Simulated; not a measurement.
# [PO3]− (metaphosphate (po31-) (8ci,9ci)) at 6 levels

Wanted: a comparison of 6 runs (UB3LYP/STO-3G, r2SCAN/STO-3G, UMP2/STO-3G, BCCD(T)/STO-3G, CCSDTQ/STO-3G, UCCSD(T)/STO-3G) of [PO3]− (metaphosphate (po31-) (8ci,9ci)). 

The results are computed with an electronic-structure code.

### Step 1. Starting point

The species is [PO3]− (4 atoms), meant as a singlet with charge -1. As SMILES, `O=P(=O)[O-]`. The P2–O1 distance was set to 2.222 Å, away from the relaxed value.

Bond lengths: P2–O3 1.482 Å, P2–O4 1.482 Å. Angles: O3–P2–O4 120.0°. A long bond or contact: O1–P2 2.222 Å.

### Step 2. The energy at UB3LYP/STO-3G (run 1)

Contents of job.yaml:

```yaml
crystal:
  periodic: [false, false, false]
  atoms:
    - {symbol: O, position_ang: [0.869764, -0.629382, -1.946009]}
    - {symbol: P, position_ang: [0.000330, 0.000460, -0.000130]}
    - {symbol: O, position_ang: [-1.057020, 1.037780, 0.038020]}
    - {symbol: O, position_ang: [0.476740, -0.618790, 1.259510]}
basis:
  gaussian: {orbitals: STO-3G}
total_charge: -1
magnetization: {spin_polarized: true, initial_magnetization: 0}
hamiltonian: {xc: {name: B3LYP}}
accuracy: high
```

On the command line:

```
$ dft run job.yaml --threads 1 --pin off --max-ram 2610MiB --events-out events.jsonl --progress --plain --runs-dir runs
```

The log of the run:

```text
Warning: RAYON_NUM_THREADS=1 ignored (pool sized by the plan → 1); use --threads N
Functional definition: B3LYP
  name "B3LYP"
  parameter a0 = 0.2
  parameter ax = 0.72
  parameter ac = 0.81
  exchange = (1 - a0 - ax)*slater_x + ax*b88_x + a0*exact_x
  correlation = (1 - ac)*vwn_rpa_c + ac*lyp_c
444 factors; integrals over basis functions are off by at most 2.4e-8 eV
mean field evaluation 1: about -15215.1502 eV, gradient 3.7e1 eV
mean field evaluation 2: about -15003.7656 eV, gradient 7.0e1 eV
mean field evaluation 4: about -15220.5012 eV, gradient 2.8e1 eV
mean field evaluation 8: about -15228.6461 eV, gradient 2.6e-1 eV
mean field evaluation 16: about -15228.6522 eV, gradient 1.5e-5 eV
mean field evaluation 32: about -15228.9338 eV, gradient 2.1e-6 eV
mean field -15228.93382615 eV, -559.6529955690 hartree, gradient 3.4e-8 eV, S^2 0.593798; 6 other end points of the search recorded, 0 dependent functions left out
reference -15228.93384655 eV, -559.6529963187 hartree; 20, 20 occupied and 4, 4 virtual orbitals, 444 factors
Total energy: -15228.93384655 eV, -559.6529963187 hartree
```

It took 7.2 s on 1 thread of Arm Neoverse V1, shared host; peak memory 0.14 GiB.

### Step 3. The energy at r2SCAN/STO-3G (run 2)

Contents of run.yaml:

```yaml
crystal:
  periodic: [false, false, false]
  atoms:
    - {symbol: O, position_ang: [0.869764, -0.629382, -1.946009]}
    - {symbol: P, position_ang: [0.000330, 0.000460, -0.000130]}
    - {symbol: O, position_ang: [-1.057020, 1.037780, 0.038020]}
    - {symbol: O, position_ang: [0.476740, -0.618790, 1.259510]}
basis:
  gaussian:
    orbitals: STO-3G
hamiltonian:
  xc: {name: r2SCAN}
total_charge: -1
magnetization:
  spin_polarized: false
accuracy: high
```

On the command line:

```
$ dft run run.yaml --threads 1 --pin off --max-ram 2610MiB --events-out events.jsonl --progress --plain --runs-dir runs
```

The log of the run:

```text
Warning: RAYON_NUM_THREADS=1 ignored (pool sized by the plan → 1); use --threads N
Functional definition: r2SCAN
  name "r2SCAN"
  parameter k0 = 0.174
  parameter k1 = 0.065
  parameter a1 = 4.9479
  exchange = r2scan_x(k0 = k0, k1 = k1, a1 = a1)
  correlation = r2scan_c
444 factors; integrals over basis functions are off by at most 2.4e-8 eV
mean field evaluation 1: about -15214.4969 eV, gradient 5.0e1 eV
mean field evaluation 2: about -14998.3087 eV, gradient 9.0e1 eV
mean field evaluation 4: about -15215.1520 eV, gradient 4.7e1 eV
mean field evaluation 8: about -15226.8488 eV, gradient 8.9e0 eV
mean field evaluation 16: about -15227.1578 eV, gradient 4.1e-4 eV
mean field -15227.15784112 eV, -559.5877293229 hartree, gradient 1.8e-8 eV, S^2 0.000000; 0 other end points of the search recorded, 0 dependent functions left out
reference -15227.15784131 eV, -559.5877293297 hartree; 20, 20 occupied and 4, 4 virtual orbitals, 444 factors
Total energy: -15227.15784131 eV, -559.5877293297 hartree
```

It took 3.6 s on 1 thread of Arm Neoverse V1, shared host; peak memory 0.14 GiB.

Runs 3 to 5 aren't shown in full; the table further down has their settings and results.

### Step 4. A single-point energy at UCCSD(T)/STO-3G (run 6)

Contents of job.yaml:

```yaml
crystal:
  periodic: [false, false, false]
  atoms:
    - symbol: O
      position_ang: [0.869764, -0.629382, -1.946009]
    - symbol: P
      position_ang: [0.000330, 0.000460, -0.000130]
    - symbol: O
      position_ang: [-1.057020, 1.037780, 0.038020]
    - symbol: O
      position_ang: [0.476740, -0.618790, 1.259510]
basis:
  gaussian: {orbitals: STO-3G}
total_charge: -1
magnetization: {spin_polarized: true, initial_magnetization: 0}
correlation: {method: ccsd_t, frozen_orbitals: {O: 1, P: 5}}
accuracy: high
scf: {omitted_lower_state_checks: [cluster_reference, increment]}
```

On the command line:

```
$ dft run job.yaml --threads 1 --pin off --max-ram 2610MiB --events-out events.jsonl --progress --plain --runs-dir runs
```

The log of the run:

```text
Warning: RAYON_NUM_THREADS=1 ignored (pool sized by the plan → 1); use --threads N
[... 21 lines left out ...]
8 core orbitals not correlated: weight in the atoms' cores, before any rotation towards them, 1.000 or more for the frozen orbitals, at most 0.000 for the correlated occupied ones
[... 106 lines left out ...]
Total energy: -15190.71329062 eV, -558.2484167950 hartree
Checks for a lower state left out: cluster_reference, increment
```

Run time: 5.1 s. Hardware: 1 thread of Arm Neoverse V1, shared host.

### Step 5. Overview of the runs

```csv
run,level,frozen core orbitals,energy (Eh),wall time
1,UB3LYP/STO-3G,–,-559.652996,7.2 s
2,r2SCAN/STO-3G,–,-559.587729,3.6 s
3,UMP2/STO-3G,8,-558.172566,4.2 s
4,BCCD(T)/STO-3G,8,-558.243519,0.5 s
5,CCSDTQ/STO-3G,8,-558.246125,39 s
6,UCCSD(T)/STO-3G,8,-558.248417,5.1 s
```

### Step 6. Summary of results

```
                                          quantity          value
                               run 6: total energy  -558.24842 Eh
run 6: correlation energy (8 core orbitals frozen)     -172.6 mEh
                             run 6: (T) correction     -13.27 mEh
          run 6: ⟨S²⟩ of the reference determinant          1.461
                              run 6: T1 diagnostic          0.091
```

In words: Totals of different functionals can't be ranked against each other. In runs 5, 6 the T1 diagnostic is large, so a single reference may not serve. In runs 1, 2, 3, 4, 5, 6 the basis is minimal, so dipoles, gaps and forces are rough. Spin contamination of the reference: run 3 ⟨S²⟩ = 1.46, run 6 ⟨S²⟩ = 1.46, run 1 ⟨S²⟩ = 0.59. Values this far off mean a mixture of spin states, so those rows aren't the state named. All runs together took 59 s, the longest 39 s.
